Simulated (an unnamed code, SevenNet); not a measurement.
## Cu2ZnSnS4 (I-4, No. 82): properties by level of theory

| level (code) | lattice constant a (Å) | lattice parameter c (Å) |
|---|---|---|
| SevenNet-l3i5 (SevenNet) | ___ | 10.929 |
| LDA (unnamed code) | 5.318 | 10.641 |
| PBE (unnamed code) | 5.467 | 10.936 |
| PBE-D3(BJ) (unnamed code) | 5.394 | 10.789 |
| PBE-D4 (unnamed code) | 5.394 | 10.791 |

Task: Complete the blanks.

Result: 
- SevenNet-l3i5 (SevenNet), lattice constant a (Å): 5.463

The unnamed code's density-functional and Hartree–Fock values are scalar-relativistic unless marked +SOC, with PAW data made under PBE.

Computed values are for the static lattice.

The unnamed code is a first-principles code.
